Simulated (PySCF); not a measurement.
**Substituent chemical shifts**

Parent skeleton `[CH2:1]=[S:2]`; one hydrogen on atom 1 is replaced by X. Hydrogens on one atom are averaged.

[PySCF: shielding tensors at PBE0/pcSseg-1 (GIAO); PBE0-D3(BJ)/def2-SVP structure; isolated molecule; fast rotation and ring inversion assumed for equivalent nuclei; non-relativistic Hamiltonian; single conformer]

Chemical shifts δ = σref − σ; ¹³C (184.41 ppm), ¹H (31.27 ppm) against TMS; ³³S (495.66 ppm) vs CS2, all at this level.

Parent (X = H): C1 262.9, S2 1358.6, H(C1) 11.58 ppm. Effects are Δδ = δ(X) − δ(H), positive for deshielding.

Four derivatives gave (Δδ, ppm):
```csv
compound,C1,S2,H(C1)
1,+52.8,+843.1,+2.53
2,-2.6,-400.1,-1.61
3,+30.1,-203.9,+1.25
4,-50.7,-852.8,-2.57
```

**Question.** Their substituents are BF2, OCHF2, SOCH3, cPr. Which is which?

**Answer.** 1: X = BF2 (FB(F)C=S); 2: X = cPr (S=CC1CC1); 3: X = SOCH3 (C[S@@](=O)C=S); 4: X = OCHF2 (FC(F)OC=S).

Timing: 5 timed runs behind this (PBE0/pcSseg-1 NMR shielding; inputs of 4 to 11 atoms) needed 2.5 to 9.8 s of wall time each (median 7.6 s), on one thread of Arm Neoverse V1 (where recorded). Some hosts were shared, so the times are rough.
